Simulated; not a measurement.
Program: an electronic-structure code.

The input (input.yaml):

```yaml
crystal:
  periodic: [false, false, false]
  atoms:
    - { symbol: Si, position_ang: [-0.141152, -0.388686, -0.152032] }
    - { symbol: H, position_ang: [-0.207198, -0.508219, 1.329694] }
    - { symbol: Cl, position_ang: [1.838336, -0.481749, -0.7563] }
    - { symbol: H, position_ang: [-0.735175, 0.896309, -0.609162] }
    - { symbol: H, position_ang: [-0.862415, -1.528782, -0.781683] }
    - { symbol: "N", position_ang: [1.449712, 2.386155, 1.426072] }
    - { symbol: H, position_ang: [2.038591, 1.700367, 0.955583] }
    - { symbol: H, position_ang: [0.809487, 2.747236, 0.720815] }
    - { symbol: H, position_ang: [0.883011, 1.87317, 2.09921] }
basis:
  gaussian: { orbitals: def2-SVP }
hamiltonian:
  xc: pbe0
neb:
  order_check: false
  images: 7
  f_tol: 0.05
  max_iterations: 8
  optimiser: fire
  climbing: immediate
  final_atoms:
    - { symbol: Si, position_ang: [0.05350483, 0.52368559, -0.60333076] }
    - { symbol: H, position_ang: [1.62313175, -0.22032042, 2.54914472] }
    - { symbol: Cl, position_ang: [1.57989303, -0.89201243, -0.38944223] }
    - { symbol: H, position_ang: [0.00292746, 0.86287784, -2.04986445] }
    - { symbol: H, position_ang: [-1.18457093, -0.14002329, -0.11847462] }
    - { symbol: "N", position_ang: [0.28441051, 1.97112046, 0.28537] }
    - { symbol: H, position_ang: [0.20482278, 1.95563061, 1.29730622] }
    - { symbol: H, position_ang: [0.98546838, 2.64148602, -0.01245039] }
    - { symbol: H, position_ang: [7.52360919, 5.99335663, 9.27393849] }
  initial_path: idpp
```

Run as:

```bash
$ dft run input.yaml --threads 1 --pin off --max-ram 2048MiB --backend cpu --events-out ev --progress --plain --runs-dir out
```

Task: Is this a sound run?

Result: One atom of the last end point was typed 6 Å (or 6 cell lengths) along each axis away from where it belongs. The program accepted the input, but its numbers aren't properties of this system. The run was cut off at its time limit.

```
NEB end point (image 0): max|allowed force component| = 2.341e-2 eV/Å (the criterion of neb.relax_end_points is 1.000e-2)
WARN: NEB end point (image 8): max|allowed force component| = 1.473e-1 eV/Å (the criterion of neb.relax_end_points is 1.000e-2). That is over neb.f_tol: it is no minimum, so the barrier can be far off. Relax it first
NEB iter   1: max|band force component| = 3.486e0 eV/Å  barrier→ = 10.7828 eV  barrier← = 3.2720 eV  CI = image 4  Δτ_max = 0.0603 Å  (568 SCF iters)
NEB iter   2: max|band force component| = 3.154e0 eV/Å  barrier→ = 10.6058 eV  barrier← = 3.0950 eV  CI = image 4  Δτ_max = 0.1047 Å  (241 SCF iters)
NEB iter   3: max|band force component| = 2.678e0 eV/Å  barrier→ = 10.3415 eV  barrier← = 2.8306 eV  CI = image 4  Δτ_max = 0.0439 Å  (247 SCF iters)
Error: SIGTERM received: run cancelled behind 325 evaluations of the mean field
```

Timing: the PBE0/def2-SVP path search behind this (9 atoms in its input) was stopped at its time limit after 90 s of wall time on one thread of Arm Neoverse V1, with a peak memory of 0.17 GiB. The host was shared with other jobs. The program was a development build.
